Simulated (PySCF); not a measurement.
# Peak assignment

Numbering as in the mapped SMILES `[O:1]=[C:2]1[CH:3]=[CH:4][C:5](=[O:6])[NH:7]1`. Hydrogens are named by the atom that carries them.

[PySCF 2.14.0 with density-fitted response routines: GFN2-xTB structure; NMR shieldings at PBE0/pcSseg-1/GIAO; couplings computed with B3LYP/pcJ-1 (spin–dipole term only in couplings to heteroatoms); non-relativistic; isolated molecule; equivalent nuclei averaged; a single conformation]

References, each an isolated molecule treated in the same way: ¹³C (σ = 186.93 ppm), ¹H (σ = 31.72 ppm) vs TMS.

Problem. Assign these signals to the numbered atoms. ¹³C{¹H} NMR (computed): δ 173.8, 142.2.

Solution. 
173.8 → C2/C5, amide carbonyl carbon: lone-pair donation from the attached heteroatom keeps it upfield of a ketone carbonyl
142.2 → C3/C4, β carbon of a C=C–C=O unit: conjugation with the carbonyl draws π density from the β position

Problem. Assign these signals to the numbered atoms. ¹H NMR (400 MHz, computed): δ 6.70 (d, J = 1.4 Hz, 2H), 6.23 (br, 1H).

Solution. 
```tsv
δ (ppm)	atoms	environment	reason
6.70	H(C3)/H(C4)	hydrogen on a β carbon of a C=C–C=O unit	attached to an sp2 carbon and in the plane of the double bond
6.23	H(N7)	hydrogen on an amide-type nitrogen	exchangeable; this is the value without hydrogen bonding to other molecules
```

Exchangeable OH/NH protons stand at their gas-phase positions; hydrogen bonding in a real sample shifts them, mostly to higher δ. Multiplet labels drop couplings under 1 Hz and merge nearly equal ones. Shifts are as computed. Against solution values, carbons near 30 ppm lie about +3 ppm off and those near 130 ppm about +5 ppm. Of 1211 compounds with measured shifts, 218 miss one by over three times the rms of a fit or turn the order of signals round; such compounds aren't used in these exercises. Hydrogen bonding in solution deshields acid and N–H amide carbonyl carbons by as much as 10 ppm beyond these values.

Wall times with 10 atoms in the input: PBE0/pcSseg-1 NMR shielding, 8.7 s; B3LYP/pcJ-1 indirect spin-spin coupling, 18 s. They ran on one thread (processor not recorded). The times give a sense of scale, and aren't a controlled comparison.
